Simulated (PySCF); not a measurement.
Gas-phase reaction: t-C₂H₂Cl₂ + C₂H₂ (acetylene) + H₂ = 2 C₂H₃Cl

Method: PySCF energies (xtb for GFN2) plus ideal-gas RRHO corrections (1 bar). † marks an energy on the PBE0/def2-TZVP geometry and frequencies; other levels use their own. MP2 and CCSD(T) freeze the core. 6-31G* has spherical d functions here. All species are closed-shell singlets. B3LYP is the form with VWN-RPA correlation. MP2 isn't extrapolated to the basis-set limit; its ΔH°(298 K) is -187.2 kJ in def2-SVP and -180.6 kJ in def2-TZVPP. CCSD(T) isn't extrapolated to the basis-set limit; its ΔH°(298 K) is -196.2 kJ in def2-SVP and -188.7 kJ in def2-TZVPP. The harmonic model lacks anharmonicity and excited electronic states, which grow with temperature; levels with a mode under 35 cm⁻¹ are left out.

ΔH° and ΔS° at 298 K: B3LYP/6-31G* -211 kJ, -95 J/K; BLYP/def2-TZVP† -177 kJ, -94 J/K; CCSD(T)/def2-SVP† -196 kJ, -94 J/K; CCSD(T)/def2-TZVPP† -189 kJ, -94 J/K; GFN2-xTB -196 kJ, -97 J/K; MP2/def2-TZVPP† -181 kJ, -94 J/K.

Task: With the heat capacities included, give log10 K (1 bar) at 800, 1000, 1400, 1800, 2500 K from B3LYP/6-31G*, BLYP/def2-TZVP†, CCSD(T)/def2-SVP†, CCSD(T)/def2-TZVPP†, GFN2-xTB, MP2/def2-TZVPP†.

Result: 
```tsv
T (K)	B3LYP/6-31G*	BLYP/def2-TZVP†	CCSD(T)/def2-SVP†	CCSD(T)/def2-TZVPP†	GFN2-xTB	MP2/def2-TZVPP†
800	8.3	6.2	7.4	7.0	7.3	6.4
1000	5.4	3.8	4.7	4.3	4.6	3.9
1400	2.1	0.9	1.6	1.4	1.5	1.1
1800	0.2	-0.6	-0.1	-0.3	-0.2	-0.5
2500	-1.5	-2.1	-1.7	-1.9	-1.9	-2.1
```
